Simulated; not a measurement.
Compare A (`C=CC=N`) with its isomer B (`CC1C=N1`).

Calculated with an electronic-structure code (gas phase, PBE0-D4/def2-TZVP geometries, no zero-point term in ΔE). CCSD(T)/CBS is the MP2 limit (def2-TZVPP, def2-QZVPP) plus CCSD(T) − MP2 in def2-TZVPP, frozen cores. DFT in def2-TZVPP. B3LYP here is the variant with VWN-RPA as its local correlation; programs differ in this. One conformer a species, not always the lowest.

(1) Which is lower in electronic energy at CCSD(T)/CBS, and by how much? (Best estimate.)

(2) Give E(B) − E(A) in kcal/mol with ωB97M-V, B3LYP, PBE0-D4, CCSD(T)/def2-TZVPP, r2SCAN-D4, B2PLYP, HF/def2-TZVPP. (An estimate is asked.)

(3) Does the order hold for the free energy at 298.15 K (harmonic terms from PBE0-D4)? (An estimate is asked.)

Largest T1 diagnostic: 0.012.

## Answers

(1) The program gave: A, by 21.1 kcal/mol.

(2) Computed: ωB97M-V 19.7, B3LYP 23.1, PBE0-D4 18.6, CCSD(T)/def2-TZVPP 20.9, r2SCAN-D4 20.0, B2PLYP 21.7, HF/def2-TZVPP 24.9. None reverses the order clearly.

(3) The program gave: Yes: G(B) − G(A) = +20.6 kcal/mol, for one conformer each.

At CCSD(T), def2-SVP lies −2.3 kcal/mol from the extrapolated value and def2-TZVPP −0.2 kcal/mol. In def2-TZVPP, CCSD(T) changes the Hartree–Fock value by −4.0 kcal/mol (the triples alone add −0.1 kcal/mol) and MP2 changes it by −7.0 kcal/mol.

Wall times of runs on species here (9 atoms): PBE0-D4/def2-TZVPP single point (2 runs), 2.6 to 3 s each; B97M-V/def2-TZVPP single point (2 runs), 8.5 to 9 s each; MP2/def2-QZVPP single point (2 runs), 19 to 28 s each; PBE0-D4/def2-TZVP vibrational analysis (2 runs), 97 to 99 s each. They ran on 2 threads of Arm Neoverse V1. The hosts were shared, and the program was a development build.
